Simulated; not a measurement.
**Molecular dynamics of CH6BN**

Input:

```yaml
crystal:
  periodic: [false, false, false]
  atoms:
    - { symbol: B, position_ang: [-0.472673, -0.037105, 0.67772] }
    - { symbol: H, position_ang: [0.662907, 0.081801, 1.171572] }
    - { symbol: C, position_ang: [1.601731, 0.107282, 0.009749] }
    - { symbol: H, position_ang: [1.638663, -0.832205, -0.545217] }
    - { symbol: H, position_ang: [1.484666, 0.983831, -0.630493] }
    - { symbol: H, position_ang: [2.474593, 0.211846, 0.659158] }
    - { symbol: "N", position_ang: [-1.016334, -0.142232, -0.591353] }
    - { symbol: H, position_ang: [-2.018106, -0.231931, -0.699023] }
    - { symbol: H, position_ang: [-0.518849, -0.141386, -1.477212] }
basis:
  gaussian: { orbitals: "6-31G*" }
hamiltonian:
  xc: b3lyp
  dispersion: d4
md:
  timestep: 0.5
  n_steps: 200
  ensemble: nve
  temperature: 100.0
  initial_velocities: maxwell_boltzmann
  seed: 3267
```

Command:

```bash
$ dft run input.yaml --threads 1 --pin off --max-ram 2048MiB --backend cpu --events-out ev --progress --plain --runs-dir out
```

It starts at the highest image of a converged band. Of that band: Neighbouring images differ by up to 3.5 eV, so the band resolves the path poorly. A vibrational analysis at the climbing image gives one clearly imaginary mode, 1186i cm⁻¹: a first-order saddle point.

Output, in part (step lines, the closing report, with atoms numbered from 0):

```
md step     0: t =     0.00 fs  T =   100.0 K  F+E_penalty+E_count = -3298.40356009 eV  E_kin = 0.090482 eV  conserved = -3298.31307809 eV  (24 SCF iters)
md step     1: t =     0.50 fs  T =    98.8 K  F+E_penalty+E_count = -3298.40242356 eV  E_kin = 0.089359 eV  conserved = -3298.31306459 eV  (25 SCF iters)
md step     2: t =     1.00 fs  T =    95.3 K  F+E_penalty+E_count = -3298.39925674 eV  E_kin = 0.086232 eV  conserved = -3298.31302522 eV  (22 SCF iters)
md step     3: t =     1.50 fs  T =    90.3 K  F+E_penalty+E_count = -3298.39468213 eV  E_kin = 0.081709 eV  conserved = -3298.31297315 eV  (22 SCF iters)
md step     4: t =     2.00 fs  T =    84.7 K  F+E_penalty+E_count = -3298.38951950 eV  E_kin = 0.076594 eV  conserved = -3298.31292531 eV  (22 SCF iters)
md step     5: t =     2.50 fs  T =    79.2 K  F+E_penalty+E_count = -3298.38452292 eV  E_kin = 0.071627 eV  conserved = -3298.31289551 eV  (22 SCF iters)
md step     6: t =     3.00 fs  T =    74.4 K  F+E_penalty+E_count = -3298.38016533 eV  E_kin = 0.067276 eV  conserved = -3298.31288917 eV  (22 SCF iters)
md step     7: t =     3.50 fs  T =    70.3 K  F+E_penalty+E_count = -3298.37655247 eV  E_kin = 0.063651 eV  conserved = -3298.31290196 eV  (22 SCF iters)
[... lines left out ...]
Total energy: -3299.29447970 eV, -121.2468357867 hartree
Atom 0 at    -2.478427    -0.203435     0.619841 Å, force     0.491965     0.054990    -0.269898 eV/Å
Atom 1 at     3.290964     0.269148     0.825008 Å, force     0.155097    -0.348769    -0.704405 eV/Å
Atom 2 at     3.211538     0.211401    -0.286846 Å, force    -0.275281     0.237450     2.135419 eV/Å
Atom 3 at     2.797257    -0.702840    -0.606567 Å, force    -0.515023    -1.459313    -0.212609 eV/Å
Atom 4 at     2.541869     0.978325    -0.558078 Å, force    -0.855348     1.257483    -0.622858 eV/Å
Atom 5 at     4.145043     0.352433    -0.746781 Å, force     1.466285     0.314033    -0.594484 eV/Å
Atom 6 at    -1.365729    -0.148074    -0.233474 Å, force     0.204723     0.214399     0.108905 eV/Å
Atom 7 at    -1.412439    -0.496668    -1.185363 Å, force    -0.212948    -0.146464    -0.101641 eV/Å
Atom 8 at    -0.455503     0.295849    -0.067615 Å, force    -0.459471    -0.123808     0.261572 eV/Å
Dipole moment:     0.604385     0.057904    -0.480858 e Å
```

The steps, from the saved trajectory:

```json
{"time (fs)": "0.0", "T (K)": "100", "potential energy less start (eV)": "0.000", "conserved less start (meV/atom)": "0.00"}
{"time (fs)": "3.0", "T (K)": "74", "potential energy less start (eV)": "0.023", "conserved less start (meV/atom)": "0.02"}
{"time (fs)": "6.0", "T (K)": "56", "potential energy less start (eV)": "0.040", "conserved less start (meV/atom)": "0.02"}
{"time (fs)": "9.0", "T (K)": "82", "potential energy less start (eV)": "0.016", "conserved less start (meV/atom)": "0.02"}
{"time (fs)": "12.0", "T (K)": "167", "potential energy less start (eV)": "-0.060", "conserved less start (meV/atom)": "0.05"}
{"time (fs)": "15.0", "T (K)": "383", "potential energy less start (eV)": "-0.256", "conserved less start (meV/atom)": "-0.06"}
{"time (fs)": "18.0", "T (K)": "314", "potential energy less start (eV)": "-0.193", "conserved less start (meV/atom)": "0.12"}
{"time (fs)": "21.0", "T (K)": "698", "potential energy less start (eV)": "-0.544", "conserved less start (meV/atom)": "-0.28"}
{"time (fs)": "24.0", "T (K)": "634", "potential energy less start (eV)": "-0.483", "conserved less start (meV/atom)": "0.03"}
{"time (fs)": "27.0", "T (K)": "754", "potential energy less start (eV)": "-0.592", "conserved less start (meV/atom)": "0.06"}
{"time (fs)": "30.0", "T (K)": "998", "potential energy less start (eV)": "-0.816", "conserved less start (meV/atom)": "-0.40"}
{"time (fs)": "33.0", "T (K)": "1066", "potential energy less start (eV)": "-0.877", "conserved less start (meV/atom)": "-0.39"}
{"time (fs)": "36.0", "T (K)": "962", "potential energy less start (eV)": "-0.779", "conserved less start (meV/atom)": "0.05"}
{"time (fs)": "39.0", "T (K)": "1073", "potential energy less start (eV)": "-0.881", "conserved less start (meV/atom)": "-0.02"}
{"time (fs)": "42.0", "T (K)": "1036", "potential energy less start (eV)": "-0.847", "conserved less start (meV/atom)": "0.01"}
{"time (fs)": "45.0", "T (K)": "1256", "potential energy less start (eV)": "-1.050", "conserved less start (meV/atom)": "-0.46"}
{"time (fs)": "48.0", "T (K)": "941", "potential energy less start (eV)": "-0.760", "conserved less start (meV/atom)": "0.13"}
{"time (fs)": "51.0", "T (K)": "1224", "potential energy less start (eV)": "-1.020", "conserved less start (meV/atom)": "-0.33"}
{"time (fs)": "54.0", "T (K)": "941", "potential energy less start (eV)": "-0.758", "conserved less start (meV/atom)": "0.32"}
{"time (fs)": "57.0", "T (K)": "1140", "potential energy less start (eV)": "-0.942", "conserved less start (meV/atom)": "-0.16"}
{"time (fs)": "60.0", "T (K)": "936", "potential energy less start (eV)": "-0.756", "conserved less start (meV/atom)": "0.11"}
{"time (fs)": "63.0", "T (K)": "1179", "potential energy less start (eV)": "-0.981", "conserved less start (meV/atom)": "-0.47"}
{"time (fs)": "66.0", "T (K)": "1094", "potential energy less start (eV)": "-0.902", "conserved less start (meV/atom)": "-0.31"}
{"time (fs)": "69.0", "T (K)": "1010", "potential energy less start (eV)": "-0.824", "conserved less start (meV/atom)": "0.00"}
{"time (fs)": "72.0", "T (K)": "1070", "potential energy less start (eV)": "-0.878", "conserved less start (meV/atom)": "-0.04"}
{"time (fs)": "75.0", "T (K)": "1001", "potential energy less start (eV)": "-0.815", "conserved less start (meV/atom)": "0.08"}
{"time (fs)": "78.0", "T (K)": "1156", "potential energy less start (eV)": "-0.958", "conserved less start (meV/atom)": "-0.32"}
{"time (fs)": "81.0", "T (K)": "933", "potential energy less start (eV)": "-0.753", "conserved less start (meV/atom)": "0.07"}
{"time (fs)": "84.0", "T (K)": "1158", "potential energy less start (eV)": "-0.961", "conserved less start (meV/atom)": "-0.33"}
{"time (fs)": "87.0", "T (K)": "964", "potential energy less start (eV)": "-0.782", "conserved less start (meV/atom)": "0.06"}
{"time (fs)": "90.0", "T (K)": "1043", "potential energy less start (eV)": "-0.854", "conserved less start (meV/atom)": "-0.11"}
{"time (fs)": "93.0", "T (K)": "944", "potential energy less start (eV)": "-0.763", "conserved less start (meV/atom)": "0.07"}
{"time (fs)": "96.0", "T (K)": "1104", "potential energy less start (eV)": "-0.911", "conserved less start (meV/atom)": "-0.30"}
{"time (fs)": "99.0", "T (K)": "1065", "potential energy less start (eV)": "-0.875", "conserved less start (meV/atom)": "-0.24"}
```

The run went to its last step. The conserved energy stayed within 0.52 meV per atom of its start (net change -0.17 meV per atom), so the integration is sound. The system heated up, since it started high on the potential surface and ran downhill. A run of 0.1 ps of so small a system gives no equilibrium averages. The orbitals stay closed-shell, which can raise the energy where a bond breaks towards radicals; this wasn't checked here.

The step under study would form H2–C3 and break B1–H2, B1–C3. These pairs go: H2–C3 1.49 → 1.12 Å, B1–H2 1.24 → 5.79 Å, B1–C3 2.18 → 5.78 Å. In the last frame they stand as after the step (other bonds may differ from the relaxed reactants and products). It ends as BH2N + CH4. Pairs count as bonded within 1.25 times the sum of covalent radii (0.12 Å more for H–H).

Last frame:

```xyz
9
Properties=species:S:1:pos:R:3
B -2.478 -0.203 0.620
H 3.291 0.269 0.825
C 3.212 0.211 -0.287
H 2.797 -0.703 -0.607
H 2.542 0.978 -0.558
H 4.145 0.352 -0.747
N -1.366 -0.148 -0.234
H -1.412 -0.497 -1.185
H -0.456 0.296 -0.068
```

Run time: 4.9 min on 1 thread of Arm Neoverse V1 (shared host), peak memory 0.1 GiB.
